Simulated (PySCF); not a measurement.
# tert-butanol: gas-phase deprotonation enthalpies at several levels

Structure: `CC(C)(C)O` (C4H10O). Optimised structure (Å), atoms numbered from 1:
```
C    -0.2854   -1.2649   -0.6362
C    -0.1062   -0.0123    0.2194
C    -0.4789    1.2384   -0.5746
C     1.3218    0.0845    0.7364
O    -0.9226   -0.1045    1.3820
H     0.3680   -1.2421   -1.5219
H    -0.0467   -2.1645   -0.0494
H    -1.3257   -1.3527   -0.9917
H    -0.3749    2.1352    0.0543
H     0.1636    1.3570   -1.4607
H    -1.5231    1.1841   -0.9256
H     2.0365    0.1562   -0.0969
H     1.5703   -0.8031    1.3369
H     1.4369    0.9726    1.3752
H    -1.8434   -0.1673    1.1071
```

All levels share the PBE0-D3(BJ)/ma-def2-SVP structures and the GFN2-xTB thermal terms; only the single-point energies (PySCF) change. Values are gas-phase deprotonation enthalpies (298 K, kJ/mol).

Measured (NIST Chemistry WebBook): deprotonation enthalpy (ΔH) 1568 kJ/mol.

| level | O5 | time |
| --- | --- | --- |
| PBE0-D3(BJ)/6-31+G* | 1561 | 6.2 s |
| CAM-B3LYP-D3(BJ)/ma-def2-TZVP | 1569 | 23 s |
| TPSSh-D3(BJ)/ma-def2-TZVP (grid 3) | 1573 | 49 s |
| M06-2X/ma-def2-TZVP (grid 3) | 1573 | 47 s |
| PBE0-D3(BJ)/ma-def2-SVP | 1574 | 7.7 s |
| PBE0-D3(BJ)/ma-def2-TZVP | 1576 | – |
| PBE0-D3(BJ)/def2-SVPD | 1578 | 13 s |
| PBE0-D3(BJ)/pcseg-1 | 1596 | 6.1 s |
| PBE0-D3(BJ)/6-31G | 1624 | 3 s |

Times are wall times for all single points of a level on 1 thread of Arm Neoverse V2, a shared host; the dash marks the run that also made the structures.

The spread: 64 kJ/mol, from 1561 to 1624.

Caveats: C1 is not listed: the run failed or kept an imaginary mode, or the ion rearranged or equalled another.

Bases without diffuse functions serve anions poorly.

Differences come from unrounded values, so a last digit can differ from that of the printed terms.
